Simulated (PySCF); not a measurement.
Below is a simulated gas-phase Cl 2p photoelectron spectrum of `C=C(F)Cl` (1-chloro-1-fluoroethylene).

Every computed line was given a Gaussian of 0.7 eV full width at half maximum and an area set by the number of equivalent atoms (split 2:1 within a doublet); the highest printed point is 100. Level of theory: delta-SCF UKS SCAN, pcX-2 on the ionised atom, pcseg-1 elsewhere, spin-free X2C in PySCF 2.14.0.

binding energy (eV), intensity and a bar:
```
    206.2          0 
    206.3          1 
    206.4          3 #
    206.5          8 ##
    206.6         15 #####
    206.7         28 ########
    206.8         45 #############
    206.9         65 ###################
    207.0         84 #########################
    207.1         97 #############################
    207.2        100 ##############################
    207.3         92 ############################
    207.4         76 #######################
    207.5         56 #################
    207.6         36 ###########
    207.7         21 ######
    207.8         11 ###
    207.9          6 ##
    208.0          3 #
    208.1          3 #
    208.2          6 ##
    208.3         10 ###
    208.4         17 #####
    208.5         27 ########
    208.6         37 ###########
    208.7         45 ##############
    208.8         50 ###############
    208.9         49 ###############
    209.0         43 #############
    209.1         33 ##########
    209.2         23 #######
    209.3         15 ####
    209.4          8 ##
    209.5          4 #
    209.6          2 
    209.7          1 
    209.8          0
```

Problem. How many maxima does the curve show, and how many computed lines lie under it?

Solution. The curve has 2 maxima (at 207.2 and 208.8 eV). Under it lie 2 lines from 1 inequivalent chlorine site, drawn as a 2p3/2, 2p1/2 pair.

Problem. Decompose the envelope and assign each component. Numbering: `[CH2:1]=[C:2]([F:3])[Cl:4]`.

Solution. 
```tsv
position (eV)	relative area	line	atoms	environment
207.18	0.67	Cl 2p3/2	Cl4	vinyl chlorine
208.83	0.33	Cl 2p1/2	Cl4	vinyl chlorine
```

Problem. What are the centre and the root-mean-square width of the whole band?

Solution. The area-weighted mean of the lines is 207.73 eV. Their own spread about it is 0.78 eV (rms) and each Gaussian has σ = 0.7/2.355 = 0.30 eV; the variances add, which gives 0.83 eV.

The curve has no shake-up lines and no vibrational structure. The 2p values add to the ΔSCF energy of one spin-free hole a correction within the shell (spin–orbit coupling, ligand field). 2p1/2 minus 2p3/2 (ligand field included): Cl 1.66 eV. Isolated species at its GFN2-xTB geometry, gas phase.

Run time: the PySCF run behind this (6 atoms in its input) needed 12 s (wall time) on one thread (processor not recorded).
